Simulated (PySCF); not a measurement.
# One shape, several levels: [SiH3]− (SMILES [SiH3-])

We compute a comparison of 6 runs (CCSDT(Q)/6-31G, CCSDT/6-31G, QCISD(T)/6-31G, CISD/6-31G, CCSD(T)/6-31G, FCI/6-31G) of [SiH3]−. Input form: a Python script.

The calculation is run with PySCF 2.14.0.

6 further runs of the same task are left out: 1 that didn't finish, 5 set aside as unsound or not needed.

### Step 1. Starting point

The species is [SiH3]− (4 atoms), meant as a singlet with charge -1. SMILES: `[SiH3-]`. The Si1–H3 distance was set to 3.400 Å, away from the relaxed value. At this shape a bond of the SMILES string is far longer than usual.

Bond lengths: Si1–H2 1.546 Å, Si1–H4 1.546 Å. Angles: H2–Si1–H4 94.1°.

### Step 2. The energy at CCSDT(Q)/6-31G (run 1)

The input, job.py:

```python
from pyscf import gto, cc

mol = gto.M(
    atom='''
Si     2.920679     2.700277    -1.493163
H      2.706951     3.972063     1.127509
H     -0.564083    -2.425841     0.201823
H      0.638835     4.141949    -2.609802
''',
    verbose=4,
    charge=-1,
    basis='6-31g',
    max_memory=1860,
    unit='bohr',
)

mf = mol.RHF()
mf.conv_tol = 1e-10
mf.kernel()
if not mf.converged:
    mf = mf.newton().run(mf.mo_coeff, mf.mo_occ)

mycc = cc.CCSDT(mf, frozen=5)
mycc.kernel()
e_bracket, e_q = mycc.ccsdt_q()
e_final = mycc.e_tot + e_q
print(f'total energy: {e_final:.8f} hartree')
```

Run with:

```bash
OMP_NUM_THREADS=1 python job.py
```

The log of the run:

```text
PySCF version 2.14.0

[... 73 lines left out ...]
WARN: A large `blksize` is being used, which may cause large memory consumption
[... 7 lines left out ...]
WARN: A large `blksize_oooo` is being used, which may cause large memory consumption
[... 30 lines left out ...]
RCCSDT converged
[... 5 lines left out ...]
total energy: -290.56622475 hartree
```

It took 1.7 s on 1 thread of Intel Xeon Platinum 8259CL at 2.50GHz (Skylake/Cascade Lake), shared host; peak memory 0.12 GiB.

### Step 3. A single-point energy at CCSDT/6-31G (run 2)

The input, calc.py:

```python
from pyscf import gto, cc

system = gto.Mole()
system.atom = '''
Si   1.545557   1.428925  -0.790148
H    1.432457   2.101925   0.596652
H   -0.298500  -1.283700   0.106800
H    0.338057   2.191825  -1.381048
'''
system.verbose = 3
system.charge = -1
system.basis = '6-31g'
system.max_memory = 1860
system.build()

mf = system.RHF()
mf.conv_tol = 1e-10
mf.kernel()
if not mf.converged:
    mf = mf.newton().run(mf.mo_coeff, mf.mo_occ)

mycc = cc.CCSDT(mf, frozen=5)
mycc.kernel()
e_final = mycc.e_tot
print('E = %.10f Eh' % e_final)
```

Run with:

```bash
OMP_NUM_THREADS=1 python calc.py
```

The log of the run:

```text
converged SCF energy = -290.456006372076
_make_eris_incore_RCCSDT

WARN: A large `blksize` is being used, which may cause large memory consumption
      for storing contraction intermediates. If memory is sufficient, consider using
      `pyscf.cc.rccsdt_highm.RCCSDT` instead.

WARN: A large `blksize_oovv` is being used, which may cause large memory consumption
      for storing contraction intermediates. If memory is sufficient, consider using
      `pyscf.cc.rccsdt_highm.RCCSDT` instead.

WARN: A large `blksize_oooo` is being used, which may cause large memory consumption
      for storing contraction intermediates. If memory is sufficient, consider using
      `pyscf.cc.rccsdt_highm.RCCSDT` instead.

RCCSDT converged
E(RCCSDT) = -290.5662375177452   E_corr = -0.1102311456691516
E_corr(same-spin) = -0.00581960648740644
E_corr(oppo-spin) = -0.104411539181745
E = -290.5662375177 Eh
```

It took 1.5 s on 1 thread of Intel Xeon Platinum 8259CL at 2.50GHz (Skylake/Cascade Lake), shared host; peak memory 0.12 GiB.

Runs 3 to 5 aren't shown in full; the table further down has their settings and results.

### Step 4. A single-point energy at FCI/6-31G (run 6)

The input, input.py:

```python
from pyscf import gto, scf, mcscf
from pyscf import fci

mol = gto.Mole()
mol.atom = 'Si 1.545557 1.428925 -0.790148; H 1.432457 2.101925 0.596652; H -0.298500 -1.283700 0.106800; H 0.338057 2.191825 -1.381048'
mol.basis = '6-31g'
mol.charge = -1
mol.max_memory = 1860
mol.spin = 0
mol.verbose = 3
mol.build()

mf = scf.RHF(mol)
mf.conv_tol = 1e-10
mf.kernel()
if not mf.converged:
    mf = mf.newton().run(mf.mo_coeff, mf.mo_occ)

cas = mcscf.CASCI(mf, mf.mo_coeff.shape[-1] - 5, (mol.nelec[0] - 5, mol.nelec[1] - 5))  # full CI above the frozen core
cas.fcisolver = fci.direct_spin0.FCI(mol)  # even spin states alone
cas.kernel()
print('<S^2> = %.4f' % cas.fcisolver.spin_square(cas.ci, cas.ncas, cas.nelecas)[0])
etot = cas.e_tot
print('Final energy', etot)
```

Run with:

```bash
OMP_NUM_THREADS=1 python input.py
```

The log of the run:

```text
converged SCF energy = -290.456006372076
CASCI E = -290.566248218773  E(CI) = -9.28497177866302  S^2 = 0.0000000
<S^2> = 0.0000
Final energy -290.56624821877324
```

Run time: 12 s. Hardware: 1 thread of Intel Xeon Platinum 8259CL at 2.50GHz (Skylake/Cascade Lake), shared host; peak memory 0.34 GiB.

### Step 5. Overview of the runs

```csv
run,level,energy (Eh),HOMO energy (eV),LUMO energy (eV),HOMO–LUMO gap (eV),wall time
1,CCSDT(Q)/6-31G,-290.566225,-1.31,5.45,6.76,1.7 s
2,CCSDT/6-31G,-290.566238,-1.31,5.45,6.76,1.5 s
3,QCISD(T)/6-31G,-290.566268,-1.31,5.45,6.76,1.1 s
4,CISD/6-31G,-290.550733,-1.31,5.45,6.76,0.85 s
5,CCSD(T)/6-31G,-290.567040,-1.31,5.45,6.76,0.96 s
6,FCI/6-31G,-290.566248,-1.31,5.45,6.76,12 s
```

### Step 6. Outcome

| quantity | value |
| --- | --- |
| run 6: total energy | -290.56625 Eh |
| run 6: HOMO energy (Hartree–Fock orbitals) | -1.31 eV |
| run 6: LUMO energy (Hartree–Fock orbitals) | 5.45 eV |
| run 6: HOMO–LUMO gap (to an unbound level, set by the basis) | 6.76 eV |
| run 6: correlation energy (5 core orbitals frozen) | -110.2 mEh |

**Reading.** Against full CI in this basis: CCSDT(Q) +0.0 mEh; CCSDT +0.0 mEh; QCISD(T) -0.0 mEh; CISD +15.5 mEh; CCSD(T) -0.8 mEh. In runs 3, 5 the T1 diagnostic is large, so a single reference may not serve. All runs together took 18 s, the longest 12 s.
